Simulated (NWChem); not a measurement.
**Exact exchange and the vertical energy of the triplet above the singlet of C4H11N (butylamine)**

C4H11N has 16 atoms, charge 0, and is taken as a singlet. As SMILES, `CCCCN`. The shape is that of a PBE0-D4/def2-TZVP optimisation. This is one conformer, not always the lowest.

The vertical energy of the triplet above the singlet y, in eV, basis 6-31G(d); a is the functional's share of exact exchange. Programs: NWChem 7.3.0.

```
functional  program     a  y (eV)
       PBE   NWChem     0    6.63
    revPBE   NWChem     0    6.67
     B3LYP   NWChem   0.2       ?
      PBE0   NWChem  0.25    6.92
     BHLYP   NWChem   0.5    7.09
```

Task: Fit y = c + s·a to the known rows and predict B3LYP.

Result: 
1. Means of the 4 rows: a = 0.1875, y = 6.827.
2. Σ(Δa)² = 0.17188, Σ(Δa·Δy) = 0.15437, so the slope is 0.15437/0.17188 = 0.89813.
3. Intercept: 6.827 − (0.89813) × 0.1875 = 6.659. The largest residual of the fit is 0.036.
4. B3LYP: 6.659 + (0.89813) × 0.2 = 6.84 eV.

The run gave 6.87 eV, so the prediction is off by -0.03 eV, within the scatter of the fit.

Run times: 10 timed runs behind this (inputs of 16 atoms) needed 26 s to 3.9 min of wall time each (median 54 s), on one thread of various AMD EPYC and Intel Xeon processors. The hosts were shared, so the times are rough.
